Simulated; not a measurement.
The input, for the program:

```yaml
crystal:
  periodic: [false, false, false]
  atoms:
    - {symbol: Si, position_ang: [0.000000, -0.093791, 1.324402]}
    - {symbol: Mg, position_ang: [0.000000, 0.061565, -1.492290]}
    - {symbol: H, position_ang: [0.000000, 1.133779, 2.486526]}
    - {symbol: H, position_ang: [0.000000, -0.004903, -3.405605]}
basis:
  gaussian: {orbitals: 6-31G}
magnetization: {spin_polarized: false, initial_magnetization: 2}
correlation: {method: sc_nevpt2, electrons: outside_noble_gas, active_space: {window: {electrons: 2, orbitals: 1}}}
scf: {omitted_lower_state_checks: [cluster_reference]}
```

```sh
$ dft run in.yaml --threads 1 --pin off --events-out ev --progress --plain --max-ram 2393MiB
```

One thing in this input was set wrong on purpose, beside settings that are merely unusual. What is the gravest fault, and what does the program do?

Impossible active window. How the run ends: stopped by an error.
```
these checks for a lower state are left out or cut short: cluster_reference
336 factors; integrals over basis functions are off by at most 2.2e-4 eV
mean field evaluation 1: about -13320.6865 eV, gradient 6.9e0 eV
mean field evaluation 2: about -13320.7066 eV, gradient 6.9e0 eV
mean field evaluation 4: about -13321.6061 eV, gradient 8.7e-1 eV
mean field evaluation 8: about -13321.6318 eV, gradient 3.2e-3 eV
mean field -13321.63177721 eV, -489.5609380861 hartree, gradient 9.8e-6 eV, S^2 2.000000; 0 other end points of the search recorded, 0 dependent functions left out
reference -13321.63177721 eV, -489.5609380861 hartree; 15, 13 occupied and 15, 17 virtual orbitals, 336 factors
Error: 2 electrons in 1 orbitals form no window around the highest filled level of the reference
```

Timing: the run behind this (4 atoms in its input) lasted 0.15 s of wall time on one thread of Arm Neoverse V2. The host was shared with other jobs. The program was a development build.
